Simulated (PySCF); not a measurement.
Species: C4H4O2.
Atom-mapped SMILES: `[CH2:1]=[C:2]1[CH2:3][C:4](=[O:5])[O:6]1`

NICS is the negative of the GIAO shielding at a point without a nucleus: at the ring centre (0) and 1 Å above and below it (1); zz is the component along the ring normal. Level: GIAO PBE0/pcSseg-1 (PySCF, non-relativistic, gas phase) on the PBE0-D3(BJ)/def2-SVP geometry, one conformer.

Ring bond lengths (Å), with Mayer bond orders in brackets: C2–C3 1.503 (0.95), C3–C4 1.524 (1.01), C4–O6 1.380 (1.02), O6–C2 1.395 (0.94).

Give the NICS values of each ring in ppm.

```
       ring                                             type  NICS(0)  NICS(1), two faces  NICS(1)zz, two faces  rms pucker (Å)  centre to ring atoms, mean (Å)
C2–C3–C4–O6  4-membered ring with O; formal bonds all single     -0.2         -2.4 / -2.4           -1.2 / -1.2            0.00                            1.02
```

What can be read from them?

- C2–C3–C4–O6: mean NICS(1)zz -1.2 ppm, near zero. C3 has four or more neighbours, and the NICS criterion for π rings isn't applied.

At the second NICS(1) probe listed for ring C2–C3–C4–O6, 1 Å off the ring, how large is the induced field along the normal in 9.4 T applied along it?

NICSzz × B0 = -1.2 ppm × 9.4 T = -11 μT, against the applied field.

How do the values depend on the level or the medium?

| level | NICS(0), C2–C3–C4–O6 | mean NICS(1)zz, C2–C3–C4–O6 |
| --- | --- | --- |
| PBE0/pcSseg-1, gas | -0.2 | -1.2 |
| wB97X-D/pcSseg-2, gas | 0.7 | -0.5 |

The geometry is the same throughout.

Wall times with 10 atoms in the input: PBE0/pcSseg-1 NMR shielding, 8.9 s; wB97X-D/pcSseg-2 NMR shielding, 36 s. They ran on one thread (processor not recorded). This isn't a like-for-like benchmark.
